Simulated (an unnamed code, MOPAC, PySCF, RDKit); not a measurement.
Complex: CH4O (SMILES CO) (first 6 atoms) with CH4O (SMILES CO); geometry from B3LYP-D3(BJ)/def2-TZVP, rigid monomers moved along the line of their centres of mass till O2···H12 is 1.71 Å.
(charge 0, multiplicity 1):
| atom | x (Å) | y (Å) | z (Å) |
|---|---|---|---|
| C | 0.3047 | -0.5928 | -0.1516 |
| O | -0.6332 | 0.2390 | 0.5350 |
| H | 0.0647 | -1.6530 | -0.0359 |
| H | 1.2762 | -0.4058 | 0.3010 |
| H | 0.3547 | -0.3419 | -1.2145 |
| H | -1.5125 | 0.0886 | 0.1731 |
| C | 0.4730 | 0.4840 | 3.7327 |
| O | -0.2173 | -0.5447 | 3.0500 |
| H | 1.3828 | 0.7971 | 3.2052 |
| H | 0.7643 | 0.0933 | 4.7081 |
| H | -0.1533 | 1.3702 | 3.8925 |
| H | -0.4675 | -0.2157 | 2.1717 |

Interaction energies are E(AB) − E(A) − E(B) at the monomers' geometry in the complex; basis-set methods are counterpoise corrected. Rows marked so take none.

Rows in 3-21G carry no dispersion term and start afresh at each structure. The state that PM7 reach isn't checked; PM7 holds dispersion and hydrogen-bond terms.

The values were computed with the unnamed code; MOPAC for PM7 (differences of heats of formation); PySCF for 3-21G rows; RDKit for the force fields. Values without a source in brackets are computed.

Problem. One of these levels gives -5.11 kcal/mol for the interaction energy. Name it.
A) MMFF94
B) B3LYP/3-21G (no counterpoise)
C) PM7
D) HF/aug-cc-pVDZ

Solution. A, MMFF94. The others give -5.86 (PM7), -1.67 (HF/aug-cc-pVDZ), -13.30 (B3LYP/3-21G (no counterpoise))
